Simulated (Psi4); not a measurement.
**[C2H2Cl2]+ (SMILES [CH2+][C](Cl)Cl): U-revPBE/aug-cc-pVDZ**

What is the vertical electron affinity of [C2H2Cl2]+ at U-revPBE/aug-cc-pVDZ? 

Program for the calculation: Psi4 1.11.

## 1. The molecule

[C2H2Cl2]+: 6 atoms, total charge +1, spin state doublet. SMILES: `[CH2+][C](Cl)Cl`. Geometry: relaxed at GFN2-xTB. This is one conformer, not always the lowest.

Bond lengths: C1–C2 1.367 Å, C2–Cl3 1.696 Å, C2–Cl4 1.696 Å, C1–H5 1.084 Å, C1–H6 1.083 Å. Angles: C1–C2–Cl3 121.1°, C1–C2–Cl4 121.1°, Cl3–C2–Cl4 117.8°, C2–C1–H5 121.2°, C2–C1–H6 121.3°, H5–C1–H6 117.5°.

## 2. Energy and forces at U-revPBE/aug-cc-pVDZ

The input, calc.py:

```python
import psi4

psi4.set_memory('1600 MB')
psi4.set_num_threads(1)
psi4.set_output_file('psi4.out', False)

mol = psi4.geometry("""
1 2
C      0.019560     0.788170    -0.001230
C     -0.014450    -0.578490     0.001010
Cl     0.272620    -1.459680     1.421360
Cl    -0.344760    -1.449540    -1.416220
H     -0.162880     1.352790    -0.907940
H      0.229910     1.346750     0.903020
symmetry c1
""")

options = {'reference': 'uks', 'puream': True, 'e_convergence': 1e-09, 'd_convergence': 1e-08, 'scf_type': 'pk', 'dft_radial_points': 99, 'dft_spherical_points': 590, 'maxiter': 200}
psi4.set_options(options)

e_tot = psi4.gradient("revpbe/aug-cc-pVDZ", molecule=mol)
print('gradient / Eh bohr^-1')
print(e_tot.np.round(6))
```

Launch:

```bash
$ python calc.py
```

psi4.out:

```text
Psi4 1.11 release

gradient() will perform analytic gradient computation.

   => Loading Basis Set <=

    Name: AUG-CC-PVDZ
    Role: ORBITAL
    Keyword: BASIS

         ---------------------------------------------------------
                                   SCF
                              UKS Reference
                        1 Threads,   1525 MiB Core
         ---------------------------------------------------------

  ==> Geometry <==

    Molecular point group: c1
    Full point group: C1

    Geometry (in Angstrom), charge = 1, multiplicity = 2:

       Center              X                  Y                   Z               Mass
    ------------   -----------------  -----------------  -----------------  -----------------
         C            0.044507314347     1.793817600140    -0.003024011297    12.000000000000
         C            0.010497314347     0.427157600140    -0.000784011297    12.000000000000
         CL           0.297567314347    -0.454032399860     1.419565988703    34.968852682000
         CL          -0.319812685653    -0.443892399860    -1.418014011297    34.968852682000
         H           -0.137932685653     2.358437600140    -0.909734011297     1.007825032230
         H            0.254857314347     2.352397600140     0.901225988703     1.007825032230

  Running in c1 symmetry.

  Rotational constants: A =      0.25494  B =      0.11300  C =      0.07830 [cm^-1]
  Rotational constants: A =   7642.92923  B =   3387.74309  C =   2347.29852 [MHz]
  Nuclear repulsion =  190.955484508125068

  Charge       = 1
  Multiplicity = 2
  Electrons    = 47
  Nalpha       = 24
  Nbeta        = 23

  ==> Algorithm <==

  SCF Algorithm Type is PK.
  DIIS enabled.
  MOM disabled.
  Fractional occupation disabled.
  Guess Type is SAD.
  Energy threshold   = 1.00e-09
  Density threshold  = 1.00e-08
  Integral threshold = 1.00e-12

  ==> Primary Basis <==

  Basis Set: AUG-CC-PVDZ
    Blend: AUG-CC-PVDZ
    Number of shells: 50
    Number of basis functions: 118
    Number of Cartesian functions: 126
    Spherical Harmonics?: true
    Max angular momentum: 2

  ==> DFT Potential <==

   => LibXC <=

    Version 7.1.2

   => Composite Functional: REVPBE <=

    revPBE GGA Exchange-Correlation Functional

    Deriv               =              1
    GGA                 =           TRUE
    Meta                =          FALSE

    Exchange Hybrid     =          FALSE
    MP2 Hybrid          =          FALSE

   => Exchange Functionals <=

    1.0000   XC_GGA_X_PBE_R

   => Correlation Functionals <=

    1.0000     XC_GGA_C_PBE

   => LibXC Density Thresholds  <==

    XC_GGA_C_PBE:  1.00E-12
    XC_GGA_X_PBE_R:  1.00E-15

   => Molecular Quadrature <=

    Radial Scheme          =       TREUTLER
    Pruning Scheme         =           NONE
    Nuclear Scheme         =       TREUTLER

    Blocking Scheme        =         OCTREE
    BS radius alpha        =              1
    Pruning alpha          =              1
    Radial Points          =             99
    Spherical Points       =            590
    Total Points           =         336972
    Total Blocks           =           2491
    Max Points             =            256
    Max Functions          =            118
    Weights Tolerance      =       1.00E-15

  ==> Integral Setup <==

  Using in-core PK algorithm.
   Calculation information:
      Number of atoms:                   6
      Number of AO shells:              50
      Number of primitives:            170
      Number of atomic orbitals:       126
      Number of basis functions:       118

      Integral cutoff                 1.00e-12
      Number of threads:                 1

  Performing in-core PK
  Using 49301462 doubles for integral storage.
  We computed 810998 shell quartets total.
  Whereas there are 813450 unique shell quartets.

  ==> DiskJK: Disk-Based J/K Matrices <==

    J tasked:                  Yes
    K tasked:                   No
    wK tasked:                  No
    Memory [MiB]:             1029
    Schwarz Cutoff:          1E-12

  Cached 10.0% of DFT collocation blocks in 0.110 [GiB].

  Minimum eigenvalue in the overlap matrix is 1.1607720402E-04.
  Reciprocal condition number of the overlap matrix is 1.3101854493E-05.
    Using symmetric orthogonalization.

  ==> Pre-Iterations <==

  SCF Guess: Superposition of Atomic Densities via on-the-fly atomic UHF (no occupation information).

   -------------------------
    Irrep   Nso     Nmo
   -------------------------
     A        118     118
   -------------------------
    Total     118     118
   -------------------------

  ==> Iterations <==

                        Total Energy        Delta E     RMS |[F,P]|

   @UKS iter SAD:  -997.46680299973070   -9.97467e+02   0.00000e+00
   @UKS iter   1:  -996.59540951592737    8.71393e-01   8.69819e-03 ADIIS/DIIS
   @UKS iter   2:  -993.49929046494151    3.09612e+00   1.78562e-02 ADIIS/DIIS
   @UKS iter   3:  -997.15077984832669   -3.65149e+00   3.90238e-03 ADIIS/DIIS
   @UKS iter   4:  -997.22524827811583   -7.44684e-02   2.47213e-03 ADIIS/DIIS
   @UKS iter   5:  -997.27109166746209   -4.58434e-02   7.48710e-04 ADIIS/DIIS
   @UKS iter   6:  -997.27491303785791   -3.82137e-03   2.57231e-04 ADIIS/DIIS
   @UKS iter   7:  -997.27550103536043   -5.87998e-04   5.53733e-05 DIIS
   @UKS iter   8:  -997.27553142112424   -3.03858e-05   2.31544e-05 DIIS
   @UKS iter   9:  -997.27553771804708   -6.29692e-06   7.41391e-06 DIIS
   @UKS iter  10:  -997.27553816305158   -4.45005e-07   3.57363e-06 DIIS
   @UKS iter  11:  -997.27553820239359   -3.93420e-08   3.05482e-06 DIIS
   @UKS iter  12:  -997.27553830415081   -1.01757e-07   3.40083e-07 DIIS
   @UKS iter  13:  -997.27553830517354   -1.02273e-09   7.55866e-08 DIIS
   @UKS iter  14:  -997.27553830521538   -4.18368e-11   4.65774e-08 DIIS
   @UKS iter  15:  -997.27553830523243   -1.70530e-11   7.12533e-09 DIIS
  Energy and wave function converged.

  ==> Post-Iterations <==

   Electrons on quadrature grid:
      Nalpha   =   24.0000002160 ; deviation = 2.160e-07
      Nbeta    =   23.0000002631 ; deviation = 2.631e-07
      Ntotal   =   47.0000004790 ; deviation = 4.790e-07

   @Spin Contamination Metric:   2.962637387E-03
   @S^2 Expected:                7.500000000E-01
   @S^2 Observed:                7.529626374E-01
   @S   Expected:                5.000000000E-01
   @S   Observed:                5.000000000E-01

    Orbital Energies [Eh]
    ---------------------

    Alpha Occupied:

       1A   -100.970791     2A   -100.970782     3A    -10.299427
       4A    -10.214531     5A     -9.456241     6A     -9.456220
       7A     -7.275140     8A     -7.275130     9A     -7.267446
      10A     -7.267441    11A     -7.261208    12A     -7.261199
      13A     -1.110848    14A     -1.024268    15A     -0.950123
      16A     -0.770941    17A     -0.698947    18A     -0.680736
      19A     -0.629513    20A     -0.611284    21A     -0.540141
      22A     -0.538569    23A     -0.511839    24A     -0.496467

    Alpha Virtual:

      25A     -0.324035    26A     -0.258831    27A     -0.217557
      28A     -0.173977    29A     -0.136140    30A     -0.124411
      31A     -0.110306    32A     -0.095951    33A     -0.089165
      34A     -0.074806    35A     -0.070048    36A     -0.063890
      37A     -0.051441    38A     -0.042743    39A     -0.030485
      40A     -0.028691    41A     -0.024450    42A     -0.009646
      43A     -0.009384    44A     -0.006639    45A     -0.001692
      46A      0.020137    47A      0.041654    48A      0.043652
      49A      0.062310    50A      0.089499    51A      0.115320
      52A      0.116403    53A      0.134809    54A      0.141426
      55A      0.141568    56A      0.141761    57A      0.184907
      58A      0.190743    59A      0.214631    60A      0.247166
      61A      0.250005    62A      0.276999    63A      0.286935
      64A      0.287151    65A      0.295766    66A      0.317484
      67A      0.318053    68A      0.350859    69A      0.377465
      70A      0.381515    71A      0.384064    72A      0.408862
      73A      0.458940    74A      0.479305    75A      0.535552
      76A      0.556679    77A      0.581239    78A      0.592863
      79A      0.602063    80A      0.615141    81A      0.670713
      82A      0.676827    83A      0.742097    84A      0.799408
      85A      0.819662    86A      0.826343    87A      0.857954
      88A      0.858487    89A      0.901854    90A      0.913412
      91A      0.922084    92A      0.932125    93A      0.935880
      94A      0.959434    95A      0.966241    96A      1.015474
      97A      1.034240    98A      1.082845    99A      1.103384
     100A      1.141123   101A      1.195996   102A      1.304664
     103A      1.351729   104A      1.362458   105A      1.383950
     106A      1.457968   107A      1.543763   108A      1.563241
     109A      1.656468   110A      1.666921   111A      1.705193
     112A      1.707957   113A      1.765005   114A      1.987499
     115A      2.023570   116A      2.087177   117A      2.453673
     118A      2.593324

    Beta Occupied:

       1A   -100.969695     2A   -100.969685     3A    -10.298225
       4A    -10.206559     5A     -9.455216     6A     -9.455194
       7A     -7.274471     8A     -7.274461     9A     -7.264323
      10A     -7.264316    11A     -7.260535    12A     -7.260527
      13A     -1.104461    14A     -1.018593    15A     -0.929782
      16A     -0.762321    17A     -0.693871    18A     -0.674640
      19A     -0.612061    20A     -0.606807    21A     -0.534876
      22A     -0.527006    23A     -0.508777

    Beta Virtual:

      24A     -0.455716    25A     -0.289140    26A     -0.254938
      27A     -0.214483    28A     -0.170423    29A     -0.132007
      30A     -0.123155    31A     -0.102642    32A     -0.090457
      33A     -0.087280    34A     -0.072916    35A     -0.062758
      36A     -0.060935    37A     -0.048009    38A     -0.041574
      39A     -0.027661    40A     -0.027538    41A     -0.019509
      42A     -0.006116    43A     -0.005735    44A     -0.002890
      45A      0.004817    46A      0.026277    47A      0.043570
      48A      0.045264    49A      0.065788    50A      0.091954
      51A      0.119404    52A      0.120021    53A      0.138248
      54A      0.148160    55A      0.149371    56A      0.150147
      57A      0.188626    58A      0.200963    59A      0.226234
      60A      0.247459    61A      0.258627    62A      0.282237
      63A      0.289036    64A      0.298595    65A      0.299500
      66A      0.324984    67A      0.330318    68A      0.357005
      69A      0.378932    70A      0.383907    71A      0.389983
      72A      0.433694    73A      0.460805    74A      0.487903
      75A      0.537145    76A      0.560845    77A      0.583725
      78A      0.594239    79A      0.616399    80A      0.629443
      81A      0.678099    82A      0.682670    83A      0.744904
      84A      0.801726    85A      0.829288    86A      0.832393
      87A      0.862254    88A      0.862966    89A      0.909001
      90A      0.920996    91A      0.928524    92A      0.936879
      93A      0.941575    94A      0.967420    95A      0.969360
      96A      1.017311    97A      1.054706    98A      1.092561
      99A      1.120432   100A      1.162957   101A      1.199713
     102A      1.311698   103A      1.359025   104A      1.374833
     105A      1.395585   106A      1.463499   107A      1.545805
     108A      1.585063   109A      1.658430   110A      1.690880
     111A      1.721432   112A      1.727363   113A      1.774409
     114A      1.990226   115A      2.032614   116A      2.091145
     117A      2.459460   118A      2.602318

    Final Occupation by Irrep:
              A
    DOCC [    23 ]
    SOCC [     1 ]
    NA   [    24 ]
    NB   [    23 ]

  @UKS Final Energy:  -997.27553830523243

   => Energetics <=

    Nuclear Repulsion Energy =            190.9554845081250676
    One-Electron Energy =               -1741.8318404690817260
    Two-Electron Energy =                 621.1506549903153882
    DFT Exchange-Correlation Energy =     -67.5498373345911034
    Empirical Dispersion Energy =           0.0000000000000000
    VV10 Nonlocal Energy =                  0.0000000000000000
    Total Energy =                       -997.2755383052324305

  UHF NO Occupations:
  HONO-2 :   22  A 1.9994946
  HONO-1 :   23  A 1.9992771
  HONO-0 :   24  A 1.0000000
  LUNO+0 :   25  A 0.0007229
  LUNO+1 :   26  A 0.0005054
  LUNO+2 :   27  A 0.0001047
  LUNO+3 :   28  A 0.0000506

Computation Completed

Properties will be evaluated at   0.000000,   0.000000,   0.000000 [a0]

Properties computed using the SCF density matrix

 Multipole Moments:

 ------------------------------------------------------------------------------------
     Multipole            Electronic (a.u.)      Nuclear  (a.u.)        Total (a.u.)
 ------------------------------------------------------------------------------------

 L = 1.  Multiply by 2.5417464519 to convert [e a0] to [Debye]
 Dipole X            :         -0.0983302            0.1299774            0.0316472
 Dipole Y            :         -3.9635177            5.2382543            1.2747366
 Dipole Z            :          0.0071625           -0.0093967           -0.0022342
 Magnitude           :                                                    1.2751314

 ------------------------------------------------------------------------------------

	total time  =         36 seconds =       0.60 minutes

         ------------------------------------------------------------
                                   SCF GRAD
         ------------------------------------------------------------

  ==> Geometry <==

    Molecular point group: c1
    Full point group: C1

    Geometry (in Angstrom), charge = 1, multiplicity = 2:

       Center              X                  Y                   Z               Mass
    ------------   -----------------  -----------------  -----------------  -----------------
         C            0.044507314347     1.793817600140    -0.003024011297    12.000000000000
         C            0.010497314347     0.427157600140    -0.000784011297    12.000000000000
         CL           0.297567314347    -0.454032399860     1.419565988703    34.968852682000
         CL          -0.319812685653    -0.443892399860    -1.418014011297    34.968852682000
         H           -0.137932685653     2.358437600140    -0.909734011297     1.007825032230
         H            0.254857314347     2.352397600140     0.901225988703     1.007825032230

  Nuclear repulsion =  190.955484508125068

  ==> Basis Set <==

  Basis Set: AUG-CC-PVDZ
    Blend: AUG-CC-PVDZ
    Number of shells: 50
    Number of basis functions: 118
    Number of Cartesian functions: 126
    Spherical Harmonics?: true
    Max angular momentum: 2

  ==> DirectJKGrad: Integral-Direct SCF Gradients <==

    Gradient:                    1
    J tasked:                  Yes
    K tasked:                   No
    wK tasked:                  No
    Integrals threads:           1
    Schwarz Cutoff:          1E-12

  ==> DFT Potential <==

   => LibXC <=

    Version 7.1.2

   => Composite Functional: REVPBE <=

    revPBE GGA Exchange-Correlation Functional

    Deriv               =              1
    GGA                 =           TRUE
    Meta                =          FALSE

    Exchange Hybrid     =          FALSE
    MP2 Hybrid          =          FALSE

   => Exchange Functionals <=

    1.0000   XC_GGA_X_PBE_R

   => Correlation Functionals <=

    1.0000     XC_GGA_C_PBE

   => LibXC Density Thresholds  <==

    XC_GGA_C_PBE:  1.00E-12
    XC_GGA_X_PBE_R:  1.00E-15

   => Molecular Quadrature <=

    Radial Scheme          =       TREUTLER
    Pruning Scheme         =           NONE
    Nuclear Scheme         =       TREUTLER

    Blocking Scheme        =         OCTREE
    BS radius alpha        =              1
    Pruning alpha          =              1
    Radial Points          =             99
    Spherical Points       =            590
    Total Points           =         336972
    Total Blocks           =           2491
    Max Points             =            256
    Max Functions          =            118
    Weights Tolerance      =       1.00E-15

  -Total Gradient:
     Atom            X                  Y                   Z
    ------   -----------------  -----------------  -----------------
       1       -0.000760373995    -0.031952715446     0.000213602491
       2        0.001006863120     0.041446656914    -0.000114928719
       3       -0.000497509036    -0.000621379436    -0.002251668116
       4        0.000469919644    -0.000681665785     0.002229444306
       5        0.002133603256    -0.004135333524     0.010280770124
       6       -0.002352665458    -0.004062975423    -0.010357201299

	total time  =         19 seconds =       0.32 minutes
```

On the terminal:

```text
gradient / Eh bohr^-1
[[-0.00076  -0.031953  0.000214]
 [ 0.001007  0.041447 -0.000115]
 [-0.000498 -0.000621 -0.002252]
 [ 0.00047  -0.000682  0.002229]
 [ 0.002134 -0.004135  0.010281]
 [-0.002353 -0.004063 -0.010357]]
```

Run time: 55 s. Hardware: 1 thread of AMD EPYC 9R45 (Zen 5), shared host; peak memory 0.8 GiB.

(Part 1 of 2 ends here.)
